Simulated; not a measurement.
# C3H9N: geometry optimisation in Python

A script is to give a geometry optimisation; the system is C3H9N. SMILES: CC(C)N.

Program: an electronic-structure code, driven from Python. Level of theory: CAM-B3LYP/def2-SVP. These are calculated values, not measurements.

### Step 1. The structure

Bond lengths: C1–C2 1.525 Å, C2–C3 1.525 Å, C2–N4 1.462 Å, C1–H5 1.095 Å, C1–H6 1.096 Å, C1–H7 1.096 Å, C2–H8 1.096 Å, C3–H9 1.096 Å, C3–H10 1.096 Å, C3–H11 1.095 Å, N4–H12 1.019 Å, N4–H13 1.019 Å. Angles (14 of 21 angles, heavy atoms first): C1–C2–C3 111.1°, C1–C2–N4 109.6°, C3–C2–N4 109.6°, C1–C2–H8 108.9°, C3–C2–H8 108.9°, N4–C2–H8 108.8°, C2–C1–H5 110.6°, C2–C1–H6 111.6°, C2–C1–H7 111.0°, C2–C3–H9 111.0°, C2–C3–H10 111.6°, C2–C3–H11 110.6°, C2–N4–H12 109.7°, C2–N4–H13 109.7°.

No structure file is read: the coordinates are typed or built in the script.

### Step 2. The code

Input file opt_c3h9n.py:

```python
"""Minimum-energy structure of C3H9N."""

import itertools

import dft
from ase import Atoms
from ase.data import atomic_numbers, covalent_radii
import numpy as np


def main() -> None:
    atoms = Atoms(["C", "C", "C", "N", "H", "H", "H", "H", "H", "H", "H", "H", "H"], positions=[
        [-0.615, 1.1135, 0.5726],
        [-0.0928, 0.0086, -0.3399],
        [1.3516, -0.3451, -0.0011],
        [-0.9331, -1.1791, -0.2011],
        [-0.0044, 2.0174, 0.4725],
        [-0.5953, 0.8098, 1.6254],
        [-1.6465, 1.3802, 0.3169],
        [-0.1396, 0.3542, -1.379],
        [1.7325, -1.1259, -0.6687],
        [1.4473, -0.7051, 1.0296],
        [1.9996, 0.5311, -0.112],
        [-0.614, -1.903, -0.8437],
        [-1.8903, -0.9564, -0.4714],
    ])
    mol = dft.Crystal.molecule_from_ase(atoms)

    calculation = (
        mol.calculation()
        .basis(gaussian="def2-SVP")
        .functional("CAM-B3LYP")
    )
    symbols = [site.symbol for site in mol.cartesian_sites]
    start = np.array([site.position_ang for site in mol.cartesian_sites], dtype=float)
    def progress(event):
        if event["event"] == "relax_step":
            row = event["data"]
            print(f"step {row['step']:3d}  E = {row['lagrangian_ev']:.6f} eV  largest force component {row['allowed_force_max_ev_ang']:.4f} eV/A")


    summary = calculation.relax(force_tolerance=0.005).session().plan().execute(on_event=progress).report
    end = np.array(summary["positions_ang"])

    for key in ("converged", "free_energy_ev", "reference_energy_ev", "n_frozen", "n_occupied", "n_virtual"):
        print(f"{key:22s} {summary[key]}")

    # pairs closer than 1.2 times the sum of covalent radii, before or after
    radius = [covalent_radii[atomic_numbers[s]] for s in symbols]
    span = lambda where, i, j: np.linalg.norm(where[i] - where[j])
    bonded = [(i, j) for i, j in itertools.combinations(range(len(symbols)), 2) if min(span(start, i, j), span(end, i, j)) < 1.2 * (radius[i] + radius[j])]
    print("pair        before    after (A)")
    for i, j in bonded:
        print(f"{symbols[i]}{i}-{symbols[j]}{j}".ljust(10), f"{span(start, i, j):8.4f} {span(end, i, j):8.4f}")
    for first, second in list(itertools.combinations(bonded, 2)):
        shared = set(first) & set(second)
        if shared and symbols[(j := shared.pop())] != "H":
            i, k = sorted((set(first) | set(second)) - {j})
            u, v = end[i] - end[j], end[k] - end[j]
            angle = np.degrees(np.arccos(np.clip(u @ v / np.linalg.norm(u) / np.linalg.norm(v), -1, 1)))
            print(f"final angle {symbols[i]}{i}-{symbols[j]}{j}-{symbols[k]}{k}: {angle:.2f} deg")


if __name__ == "__main__":
    main()
```

### Step 3. Running it

On the command line:

```bash
python opt_c3h9n.py
```

Log:

```text
step   1  E = -4741.750696 eV  largest force component 0.4870 eV/A
step   2  E = -4741.774988 eV  largest force component 0.1612 eV/A
step   3  E = -4741.776273 eV  largest force component 0.0774 eV/A
step   4  E = -4741.776477 eV  largest force component 0.0323 eV/A
step   5  E = -4741.776525 eV  largest force component 0.0075 eV/A
step   6  E = -4741.776529 eV  largest force component 0.0004 eV/A
converged              True
free_energy_ev         -4741.7766364464605
reference_energy_ev    -4741.7766364464605
n_frozen               0
n_occupied             [17, 17]
n_virtual              [84, 84]
pair        before    after (A)
C0-C1        1.5252   1.5229
C0-H4        1.0954   1.1002
C0-H5        1.0959   1.1006
C0-H6        1.0957   1.1017
C1-C2        1.5252   1.5229
C1-N3        1.4615   1.4581
C1-H7        1.0961   1.1121
C2-H8        1.0956   1.1017
C2-H9        1.0959   1.1006
C2-H10       1.0954   1.1002
N3-H11       1.0192   1.0189
N3-H12       1.0193   1.0189
final angle C1-C0-H4: 111.26 deg
final angle C1-C0-H5: 110.08 deg
final angle C1-C0-H6: 111.12 deg
final angle C0-C1-C2: 111.53 deg
final angle C0-C1-N3: 108.96 deg
final angle C0-C1-H7: 107.51 deg
final angle H4-C0-H5: 108.78 deg
final angle H4-C0-H6: 107.66 deg
final angle H5-C0-H6: 107.83 deg
final angle C2-C1-N3: 108.97 deg
final angle C2-C1-H7: 107.51 deg
final angle C1-C2-H8: 111.12 deg
final angle C1-C2-H9: 110.08 deg
final angle C1-C2-H10: 111.26 deg
final angle N3-C1-H7: 112.39 deg
final angle C1-N3-H11: 110.64 deg
final angle C1-N3-H12: 110.64 deg
final angle H8-C2-H9: 107.83 deg
final angle H8-C2-H10: 107.66 deg
final angle H9-C2-H10: 108.78 deg
final angle H11-N3-H12: 106.58 deg
```

It took 30 s on 1 thread of Arm Neoverse V2, shared host; peak memory 0.32 GiB.

### Step 4. What the engine kept of the run

From the engine's report, whether the script printed it or not:

```
             item        value
SCF cycles in all           56
         orbitals          101
total energy (eV)  -4741.77664
```

### Step 5. Path of the relaxation

Step by step:

| step | E - E(step 1) (eV) | largest force component (eV/Å) |
| --- | --- | --- |
| 1 | 0.0000 | 0.4870 |
| 2 | -0.0243 | 0.1612 |
| 3 | -0.0256 | 0.0774 |
| 4 | -0.0258 | 0.0323 |
| 5 | -0.0258 | 0.0075 |
| 6 | -0.0258 | 0.0004 |

Step 1 is the start.

Before: Bond lengths: C1–C2 1.525 Å, C2–C3 1.525 Å, C2–N4 1.462 Å, C1–H5 1.095 Å, C1–H6 1.096 Å, C1–H7 1.096 Å, C2–H8 1.096 Å, C3–H9 1.096 Å, C3–H10 1.096 Å, C3–H11 1.095 Å, N4–H12 1.019 Å, N4–H13 1.019 Å. Angles (14 of 21 angles, heavy atoms first): C1–C2–C3 111.1°, C1–C2–N4 109.6°, C3–C2–N4 109.6°, C1–C2–H8 108.9°, C3–C2–H8 108.9°, N4–C2–H8 108.8°, C2–C1–H5 110.6°, C2–C1–H6 111.6°, C2–C1–H7 111.0°, C2–C3–H9 111.0°, C2–C3–H10 111.6°, C2–C3–H11 110.6°, C2–N4–H12 109.7°, C2–N4–H13 109.7°.

After: Bond lengths: C1–C2 1.523 Å, C2–C3 1.523 Å, C2–N4 1.458 Å, C1–H5 1.100 Å, C1–H6 1.101 Å, C1–H7 1.102 Å, C2–H8 1.112 Å, C3–H9 1.102 Å, C3–H10 1.101 Å, C3–H11 1.100 Å, N4–H12 1.019 Å, N4–H13 1.019 Å. Angles (14 of 21 angles, heavy atoms first): C1–C2–C3 111.5°, C1–C2–N4 109.0°, C3–C2–N4 109.0°, C1–C2–H8 107.5°, C3–C2–H8 107.5°, N4–C2–H8 112.4°, C2–C1–H5 111.3°, C2–C1–H6 110.1°, C2–C1–H7 111.1°, C2–C3–H9 111.1°, C2–C3–H10 110.1°, C2–C3–H11 111.3°, C2–N4–H12 110.6°, C2–N4–H13 110.6°.

### Step 6. What came out

```
                    quantity          value
                total energy  -4741.7766 eV
               dipole moment         1.26 D
     moves of the relaxation              5
               energy gained       0.026 eV
last largest force component    0.0004 eV/Å
```

In words: After 5 moves the largest shift is 0.064 Å, of atom 8 (H). The end point is the stationary point reached from this start; no frequency run checks that it is a minimum, and the basis set is modest.
